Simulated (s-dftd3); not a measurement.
C3H6Cl (SMILES [CH2-]CCCl), charge -1, singlet, at the geometry of the source list; D3(bj) for b97d (s-dftd3).

The s-dftd3 input:
```
$ s-dftd3 mol.xyz --bj b97d --json dftd3.json --noedisp --grad

# file mol.xyz
10

C      0.04979000    -0.68414400     0.00000000
C      1.52274800    -0.28696800     0.00000000
C     -0.84283900     0.54112100     0.00000000
H     -0.17910800    -1.29391700     0.87920100
H     -0.17910800    -1.29391700    -0.87920100
Cl    -2.57564900     0.09794300     0.00000000
H      1.77204300     0.30590400    -0.88473000
H      1.77204300     0.30590400     0.88473000
H     -0.66995800     1.15403600     0.88646000
H     -0.66995800     1.15403600    -0.88646000
```

The log (banner, timings and long lists left out):

```
-----------------------------------
 s i m p l e   D F T - D 3  v1.4.0
-----------------------------------

Rational (Becke-Johnson) damping: b97d-D3(BJ)
---------------------
  s6         1.0000
  s8         2.2609
  s9         0.0000
  a1         0.5545
  a2         3.2297
 alp        14.0000
--------------------

Dispersion energy:      -2.1095374005589E-02 Eh

Gradient norm:           2.3708431944741E-03 Eh/a0
--------------------------------------------------
     #    Z           dE/dx      dE/dy      dE/dz
--------------------------------------------------
     1    6 C     1.760E-04 -3.007E-04  0.000E+00
     2    6 C     8.815E-04 -1.717E-04  0.000E+00
     3    6 C    -4.641E-04  2.259E-04  0.000E+00
     4    1 H     1.125E-04 -5.347E-04  2.693E-04
     5    1 H     1.125E-04 -5.347E-04 -2.693E-04
     6   17 Cl   -1.459E-03  2.477E-04  0.000E+00
     7    1 H     5.856E-04  6.476E-05 -1.988E-04
     8    1 H     5.856E-04  6.476E-05  1.988E-04
     9    1 H    -2.653E-04  4.694E-04  2.643E-04
    10    1 H    -2.653E-04  4.694E-04 -2.643E-04
--------------------------------------------------

Virial:
--------------------------------------------------
      component           x          y          z
--------------------------------------------------
          x       1.491E-02 -2.480E-03 -8.105E-20
          y      -2.480E-03  5.496E-03  2.298E-19
          z       1.392E-19  2.281E-19  2.445E-03
--------------------------------------------------

[Info] JSON dump of results written to 'dftd3.json'
```
